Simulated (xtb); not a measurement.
**C5H7 (SMILES C=[C]C(=C)C): GFN2-xTB**

Aim: the vertical doublet–quartet gap of C5H7 at GFN2-xTB, from 2 runs. 

Program for the calculation: xtb 6.7.1.

7 further runs of the same task are left out: 7 set aside as unsound or not needed.

## Step 1: The structure to begin with

The species is C5H7 (12 atoms), meant as a doublet with charge 0. As SMILES, `C=[C]C(=C)C`. The coordinates come from a GFN2-xTB relaxation. This is one conformer, not always the lowest.

Bond lengths: C1–C2 1.287 Å, C2–C3 1.352 Å, C3–C4 1.376 Å, C3–C5 1.510 Å, C1–H6 1.084 Å, C1–H7 1.084 Å, C4–H8 1.074 Å, C4–H9 1.075 Å, C5–H10 1.088 Å, C5–H11 1.087 Å, C5–H12 1.089 Å. Some angles: C1–C2–C3 179.3°, C2–C3–C4 122.0°, C2–C3–C5 117.5°, C4–C3–C5 120.5°, C2–C1–H6 122.8°, C2–C1–H7 122.4°, C3–C4–H8 121.0°, C3–C4–H9 121.1°, C3–C5–H10 110.6°, C3–C5–H11 110.2°.

## Step 2: Energy and gradient at GFN2-xTB

.CHRG reads:

```
0
```

.UHF reads:

```
1
```

geom.xyz reads:

```xyz
12
start
C     -0.753620     2.146190    -0.170980
C     -0.374780     0.929720     0.013930
C      0.032720    -0.346580     0.195290
C     -0.315180    -1.071000     1.311810
C      0.886160    -0.966470    -0.885670
H     -0.181160     2.998250     0.176030
H     -1.674890     2.396330    -0.684790
H      0.017470    -2.083980     1.440380
H     -0.928820    -0.642510     2.082980
H      1.730640    -0.322150    -1.123080
H      1.259520    -1.933870    -0.561280
H      0.301950    -1.103920    -1.794630
```

Command:

```console
$ xtb geom.xyz --grad | tee geom.out
```

What it wrote:

```text
* xtb version 6.7.1
   ID    Z sym.   atoms
    1    6 C      1-5
    2    1 H      6-12

           -------------------------------------------------
          |                Calculation Setup                |
           -------------------------------------------------

          program call               : xtb geom.xyz --grad
          coordinate file            : geom.xyz
          omp threads                :                     1

           -------------------------------------------------
          |                 G F N 2 - x T B                 |
           -------------------------------------------------

      * Hamiltonian:
        H0-scaling (s, p, d)           1.850000    2.230000    2.230000
        zeta-weighting                 0.500000
      * Dispersion:
        s8                             2.700000
        a1                             0.520000
        a2                             5.000000
        s9                             5.000000
      * Repulsion:
        kExp                           1.500000    1.000000
        rExp                           1.000000
      * Coulomb:
        alpha                          2.000000
        third order                    shell-resolved
        anisotropic                    true
        a3                             3.000000
        a5                             4.000000
        cn-shift                       1.200000
        cn-exp                         4.000000
        max-rad                        5.000000

          ...................................................
          :                      SETUP                      :
          :.................................................:
          :  # basis functions                  27          :
          :  # atomic orbitals                  27          :
          :  # shells                           17          :
          :  # electrons                        27          :
          :  max. iterations                   250          :
          :  Hamiltonian                  GFN2-xTB          :
          :  restarted?                      false          :
          :  GBSA solvation                  false          :
          :  PC potential                    false          :
          :  electronic temp.          300.0000000     K    :
          :  accuracy                    1.0000000          :
          :  -> integral cutoff          0.2500000E+02      :
          :  -> integral neglect         0.1000000E-07      :
          :  -> SCF convergence          0.1000000E-05 Eh   :
          :  -> wf. convergence          0.1000000E-03 e    :
          :  Broyden damping             0.4000000          :
          :  net charge                          0          :
          :  unpaired electrons                  1          :
          ...................................................

 iter      E             dE          RMSdq      gap      omega  full diag
   1    -14.4034434 -0.144034E+02  0.472E+00    3.33       0.0  T
   2    -14.4142993 -0.108559E-01  0.286E+00    3.03       1.0  T
   3    -14.3767627  0.375366E-01  0.211E+00    3.34       1.0  T
   4    -14.4237675 -0.470048E-01  0.323E-01    3.05       1.0  T
   5    -14.4242308 -0.463207E-03  0.711E-02    3.09       1.0  T
   6    -14.4242527 -0.219322E-04  0.383E-02    3.08       1.0  T
   7    -14.4242546 -0.187370E-05  0.180E-02    3.09       1.6  T
   8    -14.4242557 -0.114829E-05  0.165E-03    3.09      17.5  T
   9    -14.4242557 -0.576399E-08  0.772E-04    3.09      37.4  T
  10    -14.4242557 -0.382466E-08  0.320E-04    3.09      90.3  T

   *** convergence criteria satisfied after 10 iterations ***

         #    Occupation            Energy/Eh            Energy/eV
      -------------------------------------------------------------
         1        2.0000           -0.6257765             -17.0282
       ...           ...                  ...                  ...
         8        2.0000           -0.4839805             -13.1698
         9        2.0000           -0.4793078             -13.0426
        10        2.0000           -0.4487913             -12.2122
        11        2.0000           -0.4382333             -11.9249
        12        2.0000           -0.4067199             -11.0674
        13        2.0000           -0.4021045             -10.9418
        14        1.0000           -0.3031712              -8.2497 (HOMO)
        15                         -0.1897537              -5.1635 (LUMO)
        16                         -0.1538158              -4.1855
        17                          0.1009966               2.7483
        18                          0.1338454               3.6421
        19                          0.1745610               4.7500
       ...                                ...                  ...
        27                          1.0113739              27.5209
      -------------------------------------------------------------
                  HL-Gap            0.1134176 Eh            3.0862 eV
             Fermi-level           -0.2995502 Eh           -8.1512 eV

 SCC (total)                   0 d,  0 h,  0 min,  0.007 sec
 SCC setup                      ...        0 min,  0.000 sec (  1.508%)
 Dispersion                     ...        0 min,  0.000 sec (  1.239%)
 classical contributions        ...        0 min,  0.000 sec (  0.179%)
 integral evaluation            ...        0 min,  0.001 sec ( 12.107%)
 iterations                     ...        0 min,  0.003 sec ( 52.640%)
 molecular gradient             ...        0 min,  0.002 sec ( 29.818%)
 printout                       ...        0 min,  0.000 sec (  2.281%)

         :::::::::::::::::::::::::::::::::::::::::::::::::::::
         ::                     SUMMARY                     ::
         :::::::::::::::::::::::::::::::::::::::::::::::::::::
         :: total energy             -14.139920973146 Eh    ::
         :: gradient norm              0.000890083855 Eh/a0 ::
         :: HOMO-LUMO gap              3.086248957211 eV    ::
         ::.................................................::
         :: SCC energy               -14.424245711468 Eh    ::
         :: -> isotropic ES            0.003110411744 Eh    ::
         :: -> anisotropic ES          0.002801052286 Eh    ::
         :: -> anisotropic XC          0.013441031328 Eh    ::
         :: -> dispersion             -0.006118010506 Eh    ::
         :: repulsion energy           0.284324738322 Eh    ::
         :: add. restraining           0.000000000000 Eh    ::
         :: total charge               0.000000000000 e     ::
         :::::::::::::::::::::::::::::::::::::::::::::::::::::

           -------------------------------------------------
          |                Property Printout                |
           -------------------------------------------------

    * Orbital Energies and Occupations

         #    Occupation            Energy/Eh            Energy/eV
      -------------------------------------------------------------
         1        2.0000           -0.6257765             -17.0282
         2        2.0000           -0.6064306             -16.5018
         3        2.0000           -0.5861087             -15.9488
         4        2.0000           -0.5634728             -15.3329
         5        2.0000           -0.5162326             -14.0474
         6        2.0000           -0.4957447             -13.4899
         7        2.0000           -0.4935435             -13.4300
         8        2.0000           -0.4839805             -13.1698
         9        2.0000           -0.4793078             -13.0426
        10        2.0000           -0.4487913             -12.2122
        11        2.0000           -0.4382333             -11.9249
        12        2.0000           -0.4067199             -11.0674
        13        2.0000           -0.4021045             -10.9418
        14        1.0000           -0.3031712              -8.2497 (HOMO)
        15                         -0.1897537              -5.1635 (LUMO)
        16                         -0.1538158              -4.1855
        17                          0.1009966               2.7483
        18                          0.1338454               3.6421
        19                          0.1745610               4.7500
        20                          0.1998360               5.4378
        21                          0.2165052               5.8914
        22                          0.2257880               6.1440
        23                          0.2683849               7.3031
        24                          0.3101122               8.4386
        25                          0.4237370              11.5305
       ...                                ...                  ...
        27                          1.0113739              27.5209
      -------------------------------------------------------------
                  HL-Gap            0.1134176 Eh            3.0862 eV
             Fermi-level           -0.2995502 Eh           -8.1512 eV

     #   Z          covCN         q      C6AA      α(0)
     1   6          2.832    -0.095    30.367     9.030
     2   6          1.990    -0.027    31.757     9.101
     3   6          2.938     0.030    27.324     8.573
     4   6          2.856    -0.108    30.721     9.085
     5   6          3.763    -0.103    22.515     6.764
     6   1          0.925     0.056     2.241     2.341
     7   1          0.925     0.056     2.240     2.341
     8   1          0.926     0.032     2.553     2.499
     9   1          0.926     0.028     2.610     2.526
    10   1          0.925     0.041     2.434     2.440
    11   1          0.925     0.045     2.384     2.415
    12   1          0.925     0.042     2.417     2.431

 Mol. C6AA /au·bohr⁶  :       1405.938106
 Mol. C8AA /au·bohr⁸  :      32763.026975
 Mol. α(0) /au        :         59.544944

Wiberg/Mayer (AO) data.
largest (>0.10) Wiberg bond orders for each atom

 ---------------------------------------------------------------------------
     #   Z sym  total        # sym  WBO       # sym  WBO       # sym  WBO
 ---------------------------------------------------------------------------
     1   6      3.986 --     2      2.041     6      0.928     7      0.927
     2   6      3.793 --     1      2.041     3      1.458     4      0.210
     3   6      3.989 --     4      1.481     2      1.458     5      0.989
     4   6      3.758 --     3      1.481     9      0.981     8      0.979
                             2      0.210
     5   6      3.996 --     3      0.989    11      0.984    10      0.980
                            12      0.976
     6   1      0.995 --     1      0.928
     7   1      0.995 --     1      0.927
     8   1      0.999 --     4      0.979
     9   1      0.999 --     4      0.981
    10   1      0.998 --     5      0.980
    11   1      0.998 --     5      0.984
    12   1      0.998 --     5      0.976
 ---------------------------------------------------------------------------

Topologies differ in total number of bonds
Writing topology from bond orders to xtbtopo.mol

molecular dipole:
                 x           y           z       tot (Debye)
 q only:        0.066       0.093      -0.187
   full:        0.061       0.126      -0.212       0.647
molecular quadrupole (traceless):
                xx          xy          yy          xz          yz          zz
 q only:       -0.388      -0.934       1.212      -0.064       0.244      -0.824
  q+dip:       -1.572      -2.064       3.644       0.089      -0.521      -2.072
   full:       -0.765      -1.339       2.098       0.052       0.039      -1.333

           -------------------------------------------------
          | TOTAL ENERGY              -14.139920973146 Eh   |
          | GRADIENT NORM               0.000890083855 Eh/α |
          | HOMO-LUMO GAP               3.086248957211 eV   |
           -------------------------------------------------

------------------------------------------------------------------------
------------------------------------------------------------------------
 total:
 * wall-time:     0 d,  0 h,  0 min,  0.017 sec
 *  cpu-time:     0 d,  0 h,  0 min,  0.017 sec
 * ratio c/w:     0.997 speedup
 SCF:
 * wall-time:     0 d,  0 h,  0 min,  0.007 sec
 *  cpu-time:     0 d,  0 h,  0 min,  0.007 sec
 * ratio c/w:     0.997 speedup
```

Standard error:

```text
normal termination of xtb
```

It took 0.035 s on 1 thread of Arm Neoverse N1, shared host.

(Part 1 of 2 ends here.)
